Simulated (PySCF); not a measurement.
Compound: C3H7P.
Cartesian coordinates in Å at the PBE0-D3(BJ)/def2-SVP level; atoms count from 1:
```xyz
11
C3H7P angstrom
C      1.984   -0.177   -0.643
C      1.004   -0.337    0.251
P     -0.268    0.885    0.703
C     -1.804   -0.017    0.178
H      2.054    0.720   -1.267
H      2.760   -0.937   -0.782
H      0.986   -1.253    0.858
H     -0.122    1.722   -0.445
H     -1.737   -0.429   -0.839
H     -2.659    0.673    0.237
H     -1.992   -0.838    0.886
```

Method: core-valence-separated Tamm–Dancoff BHandHLYP/aug-pcX-1 (pcseg-1 on H, def2-SVPD on P) in PySCF, non-relativistic, gas phase, PBE0-D3(BJ)/def2-SVP geometry. BHandHLYP without relativity tends to put these K edges a few eV too low, so spacings mean more than positions.

The lowest roots of each edge with f over 0.003 (five at most, numbered afresh; weaker and dark ones are left out), with transition dipoles (au) in the frame of the coordinates:

| root | edge | E (eV) | μx | μy | μz |
| --- | --- | --- | --- | --- | --- |
| 1 | C | 282.46 | -0.0510 | -0.0414 | -0.0630 |
| 2 | C | 282.60 | 0.0561 | 0.0392 | 0.0655 |
| 3 | C | 285.28 | -0.0281 | -0.0231 | -0.0132 |
| 4 | C | 285.77 | 0.0518 | 0.0359 | 0.0102 |
| 5 | C | 285.91 | -0.0292 | 0.0019 | 0.0255 |

Q: What are the oscillator strengths?

A: f = (2/3) ΔE |μ|², with ΔE in hartree (27.2114 eV):

```
root  ΔE (Eh)  |μ|² (au)      f  core hole on
   1  10.3802   0.008284  0.057            C1
   2  10.3852   0.008974  0.062            C2
   3  10.4840   0.001497  0.010            C4
   4  10.5020   0.004076  0.029            C4
   5  10.5070   0.001507  0.011            C1
```

Q: Molecules are fixed in this frame and the field points along (0, 1, 1)/√2. What effective strengths 3 f cos²θ do the roots have (θ between field and μ)?

A: root 1 (C1): 0.113, root 2 (C2): 0.114, root 3 (C4): 0.014, root 4 (C4): 0.022, root 5 (C1): 0.008. Averaged over all orientations cos²θ is 1/3, which gives f back.

One conformer stands for the species.

Cost: the PySCF run behind this (11 atoms in its input) took 5.5 s on one thread of Arm Neoverse V1, with a peak memory of 0.72 GiB. The host was shared with other jobs.
